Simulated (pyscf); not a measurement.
Four-centre exchange: GaH [singlet] + hydrogen fluoride (HF) -> F–Ga [singlet] + hydrogen (H₂)

Gas phase, singlet surface, charge 0. Bonds broken: Ga1–H2, F3–H4. Bonds formed: Ga1–F3, H2–H4. Optimised with ωB97X-D3(BJ)/def2-SVP in PySCF.

Transition state (Å):

```xyz
4

Ga     0.0814    -0.4162     0.5550
H     -1.6783     0.3158     0.6500
F     -1.3497    -1.0848    -0.9380
H     -1.7696    -0.3651    -0.2425
```

One imaginary mode, 693i cm⁻¹; descent along it reached the two sides named, in the forms told below.

```tsv
bond	change	reactant side (Å)	saddle	product side
Ga1–H2	breaks	1.755	1.908	4.5
F3–H4	breaks	0.961	1.085	2.322
Ga1–F3	forms	2.458	2.173	1.787
H2–H4	forms	1.476	1.126	0.761
```

Electronic energies relative to the separated reactants (kcal/mol):

```json
[
 {"level": "ωB97X-D3(BJ)/def2-TZVP", "barrier": "-6.7", "reaction energy": "-42.5", "reverse barrier": "35.8"},
 {"level": "PBE/def2-TZVP", "barrier": "-12.5", "reaction energy": "-43.3", "reverse barrier": "30.8"},
 {"level": "r²SCAN/def2-TZVP", "barrier": "-11.2", "reaction energy": "-44.8", "reverse barrier": "33.7"},
 {"level": "B3LYP-D3(BJ)/def2-TZVP", "barrier": "-8.1", "reaction energy": "-43.2", "reverse barrier": "35.1"},
 {"level": "PBE0-D3(BJ)/def2-TZVP", "barrier": "-8.4", "reaction energy": "-40.6", "reverse barrier": "32.2"},
 {"level": "M06-2X/def2-TZVP", "barrier": "-5.8", "reaction energy": "-43.6", "reverse barrier": "37.8"},
 {"level": "ωB97M-D3(BJ)/def2-TZVP", "barrier": "-6.1", "reaction energy": "-41.6", "reverse barrier": "35.5"},
 {"level": "HF/def2-TZVP", "barrier": "8.8", "reaction energy": "-37.5", "reverse barrier": "46.3"}
]
```

With ωB97M-D3(BJ)/def2-TZVP energies and thermal terms (ideal gas, 1 atm, RRHO with modes under 100 cm⁻¹ raised to 100, one conformer, R ln 2 for chiral ones without a mode under 150 cm⁻¹), in kcal/mol:

| T (K) | ΔH‡ | ΔG‡ | ΔH | ΔG |
|---|---|---|---|---|
| 298 | -7.4 | 0.7 | -42.5 | -41.4 |
| 600 | -8.2 | 9.3 | -42.2 | -40.5 |
| 900 | -8.3 | 18.1 | -42.0 | -39.7 |
| 1200 | -8.2 | 26.8 | -41.8 | -38.9 |

On the reactant side the descent ends in a bound adduct, 8.8 kcal/mol under the separated species and 2.1 kcal/mol under the saddle at ωB97X-D3(BJ)/def2-TZVP. At ωB97X-D3(BJ)/def2-TZVP, B3LYP-D3(BJ), PBE0-D3(BJ), M06-2X, ωB97M-D3(BJ) the saddle lies under the separated reactants, which points to a path from their complex (located at ωB97X-D3(BJ) alone). At PBE and r²SCAN it lies lower still, and at HF above the reactants. All these energies are single points on the ωB97X-D3(BJ)/def2-SVP saddle; each level's own saddle may differ in shape and height. One saddle was located; it need not be the lowest between these sides. Elements up to Kr have no core potential and no relativistic terms here.
